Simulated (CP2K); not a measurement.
**NH2 (SMILES [NH2]): PM6**

Aim: the vertical doublet–quartet gap of NH2 at PM6, from 2 runs. 

Program for the calculation: CP2K 2026.2.

1 further run of the same task is left out (set aside as unsound or not needed). Runs told in other sessions of the task aren't counted.

**1. The molecule**

NH2: 3 atoms, total charge 0, spin state doublet. SMILES: `[NH2]`. Geometry: relaxed at PBE0-D4/def2-TZVP.

Bond lengths: N1–H2 1.027 Å, N1–H3 1.027 Å. Angles: H2–N1–H3 103.1°.

**2. The energy at PM6**

qs.inp reads:

```
&GLOBAL
 PROJECT qs
 RUN_TYPE ENERGY
 PRINT_LEVEL MEDIUM
&END

&FORCE_EVAL
 METHOD QS
 &DFT
  CHARGE 0
  MULTIPLICITY 2
  SPIN_POLARIZED T
  &QS
   METHOD PM6
   EPS_DEFAULT 1.0E-10
   &SE
    &COULOMB
     CUTOFF [angstrom] 50
     RC_RANGE [angstrom] 0
    &END
    &EXCHANGE
     CUTOFF [angstrom] 50
     RC_RANGE [angstrom] 0
    &END
   &END
  &END
  &POISSON
   PERIODIC NONE
   POISSON_SOLVER ANALYTIC
  &END
  &SCF
   SCF_GUESS ATOMIC
   EPS_SCF 1.0E-06
   MAX_SCF 150
   ADDED_MOS 4
   &DIAGONALIZATION
    ALGORITHM STANDARD
   &END
   &MIXING
    METHOD DIRECT_P_MIXING
    ALPHA 0.4
   &END
  &END
  &PRINT
   &MOMENTS
    PERIODIC F
    REFERENCE COM
    MAX_MOMENT 1
   &END
   &MO ON
    ENERGIES T
    OCCUPATION_NUMBERS T
    NDIGITS 6
    &EACH
     QS_SCF 0
    &END
    ADD_LAST NUMERIC
   &END
   &HIRSHFELD OFF
   &END
  &END
 &END
 &SUBSYS
  &CELL
   ABC [angstrom] 8.8 9.4 8.5
   PERIODIC NONE
  &END
  &COORD
   UNIT bohr
   N      0.6370078    -0.3779641     0.3140347
   H      0.2470817     1.5229681     0.3012790
   H     -0.8840895    -1.1449851    -0.6152948
  &END
  &TOPOLOGY
   &CENTER_COORDINATES
   &END
  &END
 &END
&END
```

The run is started by

```console
$ OMP_NUM_THREADS=1 cp2k.psmp -i qs.inp > qs.out 2>&1
```

Log:

```text
CP2K| version string:                                       CP2K version 2026.2
[...]
 GLOBAL| Method name                                                        CP2K
[...]
 GLOBAL| Run type                                                         ENERGY
[...]
 *** WARNING in qs_environment.F:2191 :: More ADDED_MOs requested for beta ***
 *** spin than available.                                                  ***
 *** WARNING in qs_environment.F:2210 :: More added MOs requested than     ***
 *** available. The full set of unoccupied MOs will be used. Use           ***
 *** 'ADDED_MOS -1' to always use all available MOs and to get rid of this ***
[...]
                             - Atoms:                                          3
[...]
                             - Spherical basis functions:                      6
[...]
 Number of electrons:                                                          4
[...]
     1 P_Mix/Diag. 0.40E+00    0.0     0.46027346        -5.7692811217 -5.77E+00
[...]
    14 DIIS/Diag.  0.41E-06    0.0     0.00000042        -7.5318328503 -2.82E-11
  *** SCF run converged in    14 steps ***
  Core-core repulsion energy [eV]:                            116.56160485849065
  Core Hamiltonian energy [eV]:                              -326.10995729421251
  Two-electron integral energy [eV]:                            9.19351520812578
  Electronic energy [eV]:                                    -321.51319969014963
  Total energy [eV]:                                         -204.95159483165895
  Atomic reference energy [eV]:                               206.86421665095912
  Heat of formation [kcal/mol]:                                44.10611044282383
[...]
 SE_DIPOLE| Moment [Debye]          1.84788418      -1.09644247       0.91095972
 SE_DIPOLE| Derivative [a.u.]       0.00000000       0.00000000       0.00000000
 ENERGY| Total FORCE_EVAL ( QS ) energy [hartree]             -7.531832850253150
[...]
```

Run time: 0.97 s. Hardware: 1 thread of Intel Xeon at 2.60GHz (Ice Lake), shared host; peak memory 0.19 GiB.

**3. The quartet at the same level**

mol.inp reads:

```
&GLOBAL
  PROJECT mol
  RUN_TYPE ENERGY
  PRINT_LEVEL MEDIUM
&END GLOBAL
&FORCE_EVAL
  METHOD Quickstep
  &DFT
    MULTIPLICITY 4
    SPIN_POLARIZED T
    &QS
      METHOD PM6
      EPS_DEFAULT 1.0E-10
      &SE
        &COULOMB
          CUTOFF [angstrom] 50
          RC_RANGE [angstrom] 0
        &END COULOMB
        &EXCHANGE
          CUTOFF [angstrom] 50
          RC_RANGE [angstrom] 0
        &END EXCHANGE
      &END SE
    &END QS
    &POISSON
      PERIODIC NONE
      POISSON_SOLVER ANALYTIC
    &END POISSON
    &SCF
      SCF_GUESS ATOMIC
      EPS_SCF 1.0E-06
      MAX_SCF 150
      ADDED_MOS 4
      &DIAGONALIZATION
        ALGORITHM STANDARD
      &END DIAGONALIZATION
      &MIXING
        METHOD DIRECT_P_MIXING
        ALPHA 0.4
      &END MIXING
    &END SCF
    &PRINT
      &MOMENTS
        PERIODIC F
        REFERENCE COM
        MAX_MOMENT 1
      &END MOMENTS
      &MO ON
        ENERGIES T
        OCCUPATION_NUMBERS T
        NDIGITS 6
        &EACH
          QS_SCF 0
        &END EACH
        ADD_LAST NUMERIC
      &END MO
      &HIRSHFELD OFF
      &END HIRSHFELD
    &END PRINT
  &END DFT
  &SUBSYS
    &CELL
      ABC 8.8 9.4 8.5
      PERIODIC NONE
    &END CELL
    &COORD
      UNIT bohr
      N      0.6370078    -0.3779641     0.3140347
      H      0.2470817     1.5229681     0.3012790
      H     -0.8840895    -1.1449851    -0.6152948
    &END COORD
    &TOPOLOGY
      &CENTER_COORDINATES
      &END CENTER_COORDINATES
    &END TOPOLOGY
  &END SUBSYS
&END FORCE_EVAL
```

The run is started by

```console
$ OMP_NUM_THREADS=1 cp2k.psmp -i mol.inp -o mol.out
```

Log:

```text
CP2K| version string:                                       CP2K version 2026.2
[...]
 GLOBAL| Method name                                                        CP2K
[...]
 GLOBAL| Run type                                                         ENERGY
[...]
 *** WARNING in qs_environment.F:2210 :: More added MOs requested than     ***
 *** available. The full set of unoccupied MOs will be used. Use           ***
 *** 'ADDED_MOS -1' to always use all available MOs and to get rid of this ***
[...]
                             - Atoms:                                          3
[...]
                             - Spherical basis functions:                      6
[...]
 Number of electrons:                                                          5
[...]
     1 P_Mix/Diag. 0.40E+00    0.0     0.56388790        -5.7692811217 -5.77E+00
[...]
    14 DIIS/Diag.  0.56E-07    0.0     0.00000013        -7.3025129594 -8.61E-12
  *** SCF run converged in    14 steps ***
  Core-core repulsion energy [eV]:                            116.56160485849065
  Core Hamiltonian energy [eV]:                              -302.56919131936684
  Two-electron integral energy [eV]:                          -25.40779359026045
  Electronic energy [eV]:                                    -315.27308811449706
  Total energy [eV]:                                         -198.71148325600643
  Atomic reference energy [eV]:                               206.86421665095912
  Heat of formation [kcal/mol]:                               188.00651331074792
[...]
 SE_DIPOLE| Moment [Debye]         -0.46154035       0.27394234      -0.22751823
 SE_DIPOLE| Derivative [a.u.]       0.00000000       0.00000000       0.00000000
 ENERGY| Total FORCE_EVAL ( QS ) energy [hartree]             -7.302512959410882
[...]
```

Run time: 0.99 s. Hardware: 1 thread of Intel Xeon at 2.60GHz (Ice Lake), shared host; peak memory 0.19 GiB.

**4. What came out**

At PM6:

```
                                        quantity           value
                           doublet: total energy     -7.53183 Eh
                          doublet: dipole moment          2.33 D
     doublet: HOMO energy (highest over α and β)       -11.03 eV
      doublet: LUMO energy (lowest over α and β)         0.11 eV
                      doublet: heat of formation   44.1 kcal/mol
                           quartet: total energy     -7.30251 Eh
                          quartet: dipole moment          0.58 D
     quartet: HOMO energy (highest over α and β)        -4.80 eV
      quartet: LUMO energy (lowest over α and β)        -1.91 eV
                      quartet: heat of formation  188.0 kcal/mol
vertical energy of the quartet above the doublet        6.240 eV
```

What this shows: At this shape the quartet lies 6.24 eV (602 kJ/mol) above the doublet.
